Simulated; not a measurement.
A nudged elastic band was laid between two geometries of C$_{2}$H$_{5}$ClO$_{2}$ (10 atoms, charge 0, multiplicity 1).

Theory: RKS PBE0-D4/cc-pVDZ.

```
movable images  : 5
climbing image  : yes
spring          : 5.0 eV/Å²
optimiser       : quadratic models (default)
start path      : IDPP
force threshold : 0.03 eV/Å
iteration limit : 60
end points      : relaxed
```

Initial state:

```xyz
10
Properties=species:S:1:pos:R:3
C -0.586 -1.078 0.621
O -0.516 -0.304 -0.564
C 0.150 0.887 -0.367
O 1.496 0.739 -0.175
Cl -0.207 1.881 -1.841
H -1.148 -0.546 1.411
H 0.418 -1.326 1.003
H -1.120 -2.000 0.359
H -0.237 1.458 0.492
H 1.833 0.238 -0.935
```

Final state:

```xyz
10
Properties=species:S:1:pos:R:3
C -0.168 -1.233 0.594
O 0.032 -0.542 -0.627
C -0.171 0.815 -0.494
O 0.804 1.450 0.224
Cl -0.264 1.450 -2.190
H 0.519 -0.876 1.379
H 0.026 -2.292 0.387
H -1.209 -1.118 0.950
H -1.134 1.060 -0.019
H 1.649 1.236 -0.200
```

Question: Which bonds break or form, and what moves?

Answer: No bond is made or broken. The dihedral H6–C1–O2–C3 goes from 62 to -60°. The two ends are copies of one structure, up to a mirror image or an exchange of like atoms.

Question: What energy profile does the band end with?

Answer: The run converged. The highest image is number 3 of 0 to 6, 1.8 kcal/mol above the ends, which have the same energy within 2 meV. A vibrational analysis at the climbing image gives one clearly imaginary mode, 190i cm⁻¹: a first-order saddle point.

```tsv
image	path coordinate (Å)	energy (kcal/mol)	dihedral H6–C1–O2–C3 (°)
0	0.00	0.0	62
1	0.55	0.3	44
2	1.11	1.2	24
3	1.66	1.8	0
4	2.19	1.2	-23
5	2.72	0.3	-43
6	3.25	0.0	-60
```

Question: What is the geometry of the highest image?

Answer: 
```xyz
10
Properties=species:S:1:pos:R:3:forces:R:3
C -0.344 -1.212 0.579 0.00 -0.01 0.02
O -0.174 -0.487 -0.633 0.00 -0.01 -0.01
C -0.063 0.872 -0.447 0.00 0.00 0.00
O 1.106 1.254 0.151 0.00 0.00 0.00
Cl -0.226 1.589 -2.106 0.00 0.00 0.00
H -0.355 -0.547 1.457 0.00 0.00 0.00
H 0.486 -1.925 0.699 0.00 0.01 -0.01
H -1.292 -1.770 0.532 0.00 0.01 -0.01
H -0.883 1.299 0.151 0.00 0.00 0.00
H 1.827 0.876 -0.378 0.00 0.00 0.00
```

Question: What are the harmonic wavenumbers there?

Answer: 190i, 103, 267, 338, 388, 479, 595, 801, 992, 1121, 1139, 1162, 1244, 1258, 1326, 1421, 1453, 1472, 1484, 3047, 3102, 3140, 3146, 3782 cm⁻¹.

The band took 4 iterations and about 2.1 core-minutes.

Run time: 65 s on 2 threads of Arm Neoverse V1, on a shared host, peak memory 0.21 GiB.
